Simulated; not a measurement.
C axis length (Å) of solids drawn from the class of oxides, at two levels: LDA (PAW), and PBEsol (PAW).

```json
[
 {"solid": "Tl2O (R-3m, No. 166)", "LDA": "36.966", "PBEsol": "37.648", "shift (%)": "+1.84"},
 {"solid": "B2O3 (P3₁21, No. 152)", "LDA": "8.056", "PBEsol": "8.372", "shift (%)": "+3.92"},
 {"solid": "rutile PbO2", "LDA": "3.391", "PBEsol": "3.412", "shift (%)": "+0.62"},
 {"solid": "MgCO3 (R-3c, No. 167)", "LDA": "14.593", "PBEsol": "14.932", "shift (%)": "+2.32"},
 {"solid": "stishovite (SiO2)", "LDA": "2.662", "PBEsol": "2.678", "shift (%)": "+0.60"},
 {"solid": "SiO2 (P4₁2₁2, No. 92)", "LDA": "6.871", "PBEsol": "7.016", "shift (%)": "+2.11"},
 {"solid": "BiOCl (P4/nmm, No. 129)", "LDA": "7.170", "PBEsol": "7.371", "shift (%)": "+2.80"},
 {"solid": "CaMoO4 (I4₁/a, No. 88)", "LDA": "11.064", "PBEsol": "11.307", "shift (%)": "+2.20"},
 {"solid": "SrMoO4 (I4₁/a, No. 88)", "LDA": "11.640", "PBEsol": "11.898", "shift (%)": "+2.22"},
 {"solid": "CaWO4 (I4₁/a, No. 88)", "LDA": "11.013", "PBEsol": "11.253", "shift (%)": "+2.18"}
]
```

The shifts run from +0.60 % to +3.92 %, with a median of +2.19 %.

Over all 10 rows PBEsol is the larger in 10.

Database compounds that came out metallic weren't drawn.

The program's runs of these crystals have no spin polarisation.

Spin–orbit coupling is left out, also for the solids with elements from indium on (Tl2O, rutile PbO2, BiOCl, CaWO4); its size isn't shown.

The program's density-functional and Hartree–Fock values are scalar-relativistic unless marked +SOC, with PAW data made under PBE.
